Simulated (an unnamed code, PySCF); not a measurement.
Atom: Rb, net charge 0, doublet state.

Total electronic energies in hartree. Cores are frozen in the correlated levels unless marked. UHF or UKS for open shells. No spin-orbit coupling. The frozen core is the preceding noble-gas configuration, with the filled d and f shells of earlier blocks. The outer core of K, Ca and their heavier congeners is not correlated, a term that matters for these elements. In def2 rows, elements after Kr have scalar-relativistic effective core potentials. CBS marks a two-point X^-3 extrapolation of the correlation energy; Hartree-Fock from the larger set. [CCSD(T)-MP2]/basis is that difference in the basis named.

```
level                                                       program  energy (Eh)
----------------------------------------------------------  -------  -----------
HF/def2-QZVPP                                               unnamed    -23.80258
PBE/def2-TZVPD                                                PySCF   (withheld)
BLYP/def2-TZVPD                                             unnamed   (withheld)
B3LYP/def2-TZVPD                                            unnamed   (withheld)
r2SCANh/def2-TZVPD                                          unnamed    -24.09046
CAM-B3LYP/def2-TZVPD                                        unnamed    -24.05993
CCSD/def2-SVPD                                              unnamed    -23.80238
RI-MP2/CBS(def2-TZVPP,def2-QZVPP)+[CCSD(T)-MP2]/def2-TZVPP  unnamed     -23.8026
CCSD(T)/CBS(def2-TZVPPD,def2-QZVPPD)                        unnamed     -23.8026
```

### Question
Some entries are withheld; supply them.

### Answer

- PBE/def2-TZVPD, energy (Eh): -24.08222
- BLYP/def2-TZVPD, energy (Eh): -24.05265
- B3LYP/def2-TZVPD, energy (Eh): -24.09857

The unnamed code is a program for electronic structure.
